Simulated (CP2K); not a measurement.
**AlSiH3O (SMILES [O]1[AlH][SiH2]1): GFN2-xTB**

What is the vertical electron affinity of AlSiH3O at GFN2-xTB? 

The calculation is run with CP2K 2026.2.

1 further run of the same task is left out (set aside as unsound or not needed).

## Step 1: Starting point

The species is AlSiH3O (6 atoms), meant as a singlet with charge 0. SMILES: `[O]1[AlH][SiH2]1`. Geometry: a GFN2-xTB relaxation, a rough one for these elements and not checked as a minimum.

Bond lengths: O1–Al2 1.662 Å, Al2–Si3 2.336 Å, Al2–H4 1.548 Å, Si3–H5 1.473 Å, Si3–H6 1.473 Å. Angles: O1–Al2–Si3 53.9°, O1–Al2–H4 147.6°, Si3–Al2–H4 158.5°, Al2–Si3–H5 124.4°, Al2–Si3–H6 124.4°, H5–Si3–H6 105.4°. A long bond or contact: O1–Si3 1.909 Å.

## Step 2: The energy at GFN2-xTB

File molecule.xyz:

```xyz
6

O     -0.895960    -0.720060    -0.232280
Al     0.614670    -1.220210     0.248990
Si    -0.064870     0.991190    -0.071440
H      1.552060    -2.402870     0.593840
H     -0.264630     1.617310    -1.389490
H     -0.941270     1.734640     0.850360
```

File calc.inp:

```
&GLOBAL
    PROJECT calc
    RUN_TYPE ENERGY
    PRINT_LEVEL MEDIUM
&END

&FORCE_EVAL
    METHOD Quickstep
    &DFT
        CHARGE 0
        MULTIPLICITY 1
        # Quickstep
        &QS
            METHOD XTB
            EPS_DEFAULT 1.0E-10
            &XTB
                GFN_TYPE TBLITE
                &TBLITE
                    METHOD GFN2
                &END
                CHECK_ATOMIC_CHARGES F
            &END
        &END
        &POISSON
            PERIODIC NONE
            POISSON_SOLVER ANALYTIC
        &END
        # SCF settings
        &SCF
            SCF_GUESS ATOMIC
            EPS_SCF 1.0E-06
            MAX_SCF 150
            ADDED_MOS 2
            &DIAGONALIZATION
                ALGORITHM STANDARD
            &END
            &MIXING
                METHOD DIRECT_P_MIXING
                ALPHA 0.4
            &END
            &SMEAR ON
                METHOD FERMI_DIRAC
                ELECTRONIC_TEMPERATURE [K] 300
            &END
        &END
        &PRINT
            &MOMENTS
                PERIODIC F
                REFERENCE COM
                MAX_MOMENT 1
            &END
            &MO ON
                ENERGIES T
                OCCUPATION_NUMBERS T
                NDIGITS 6
                &EACH
                    QS_SCF 0
                &END
                ADD_LAST NUMERIC
            &END
            &HIRSHFELD OFF
            &END
        &END
    &END
    &SUBSYS
        # box in angstrom
        &CELL
            ABC [angstrom] 14.5 16.1 14.2
            PERIODIC NONE
        &END
        &TOPOLOGY
            COORD_FILE_NAME molecule.xyz
            COORD_FILE_FORMAT XYZ
            &CENTER_COORDINATES
            &END
        &END
    &END
&END
```

The run is started by

```bash
OMP_NUM_THREADS=1 cp2k.psmp -i calc.inp > calc.out 2>&1
```

What it wrote:

```text
CP2K| version string:                                       CP2K version 2026.2
[...]
 GLOBAL| Method name                                                        CP2K
[...]
 GLOBAL| Run type                                                         ENERGY
[...]
                             - Atoms:                                          6
[...]
                             - Spherical basis functions:                     25
[...]
 Number of electrons:                                                         16
[...]
  *** SCF run converged in    21 steps ***
[...]
  Fermi energy:                                                -0.29730070758905
[...]
 TB_DIPOLE| Moment [Debye]          2.94560282       2.17358277       0.77331323
 TB_DIPOLE| Derivative [a.u.]       0.00000000       0.00000000       0.00000000
[...]
 ENERGY| Total FORCE_EVAL ( QS ) energy [hartree]             -8.406111455481797
[...]
```

It took 0.91 s on 1 thread of Intel Xeon 6975P-C (Granite Rapids), shared host; peak memory 0.18 GiB.

## Step 3: The doublet anion

molecule.xyz is that of step 2.

File calc.inp:

```
&GLOBAL
    PROJECT_NAME calc
    RUN_TYPE ENERGY
    PRINT_LEVEL MEDIUM
&END GLOBAL
&FORCE_EVAL
    METHOD Quickstep
    &DFT
        CHARGE -1
        MULTIPLICITY 2
        SPIN_POLARIZED T
        &QS
            METHOD XTB
            EPS_DEFAULT 1.0E-10
            &XTB
                GFN_TYPE TBLITE
                &TBLITE
                    METHOD GFN2
                &END TBLITE
                CHECK_ATOMIC_CHARGES F
            &END XTB
        &END QS
        &POISSON
            PERIODIC NONE
            POISSON_SOLVER ANALYTIC
        &END POISSON
        &SCF
            SCF_GUESS ATOMIC
            EPS_SCF 1.0E-06
            MAX_SCF 150
            ADDED_MOS 8
            &DIAGONALIZATION
                ALGORITHM STANDARD
            &END DIAGONALIZATION
            &MIXING
                METHOD DIRECT_P_MIXING
                ALPHA 0.4
            &END MIXING
            &SMEAR ON
                METHOD FERMI_DIRAC
                ELECTRONIC_TEMPERATURE [K] 300
            &END SMEAR
        &END SCF
        &PRINT
            &MOMENTS
                PERIODIC F
                REFERENCE COM
                MAX_MOMENT 1
            &END MOMENTS
            &MO ON
                ENERGIES T
                OCCUPATION_NUMBERS T
                NDIGITS 6
                &EACH
                    QS_SCF 0
                &END EACH
                ADD_LAST NUMERIC
            &END MO
            &HIRSHFELD OFF
            &END HIRSHFELD
        &END PRINT
    &END DFT
    # structure
    &SUBSYS
        # box in angstrom
        &CELL
            ABC 14.5 16.1 14.2
            PERIODIC NONE
        &END CELL
        &TOPOLOGY
            COORD_FILE_NAME molecule.xyz
            COORD_FILE_FORMAT XYZ
            &CENTER_COORDINATES
            &END CENTER_COORDINATES
        &END TOPOLOGY
    &END SUBSYS
&END FORCE_EVAL
```

The run is started by

```bash
OMP_NUM_THREADS=1 cp2k.psmp calc.inp > calc.out
```

What it wrote:

```text
CP2K| version string:                                       CP2K version 2026.2
[...]
 GLOBAL| Method name                                                        CP2K
[...]
 GLOBAL| Run type                                                         ENERGY
[...]
                             - Atoms:                                          6
[...]
                             - Spherical basis functions:                     25
[...]
 Number of electrons:                                                          9
[...]
  *** SCF run converged in    21 steps ***
[...]
  Fermi energy:                                                -0.04170849244074
[...]
 TB_DIPOLE| Moment [Debye]          2.06312966       2.03763811       0.51380083
 TB_DIPOLE| Derivative [a.u.]       0.00000000       0.00000000       0.00000000
[...]
 ENERGY| Total FORCE_EVAL ( QS ) energy [hartree]             -8.561586535681275
[...]
```

It took 0.88 s on 1 thread of Intel Xeon 6975P-C (Granite Rapids), shared host; peak memory 0.19 GiB.

## Step 4: What came out

Level: GFN2-xTB.

| quantity | value |
| --- | --- |
| singlet AlSiH3O: total energy | -8.40611 Eh |
| singlet AlSiH3O: dipole moment (from atomic charges alone) | 3.74 D |
| singlet AlSiH3O: HOMO energy | -9.10 eV |
| singlet AlSiH3O: LUMO energy | -7.19 eV |
| singlet AlSiH3O: HOMO–LUMO gap | 1.90 eV |
| doublet anion: total energy | -8.56159 Eh |
| doublet anion: HOMO energy (highest over α and β) | -1.29 eV |
| doublet anion: LUMO energy (lowest over α and β) | -0.98 eV |
| vertical electron affinity (to the doublet anion) | 4.231 eV |

**Reading.** At fixed nuclei the extra electron is bound by 4.23 eV (408 kJ/mol). A minimal valence basis can't be trusted even for the sign of an electron affinity. xTB total energies overstate such differences by several eV unless an empirical shift is taken off; none is applied here. The dipole (singlet AlSiH3O) comes from point charges on the atoms alone, without atomic dipoles, so it is partial.
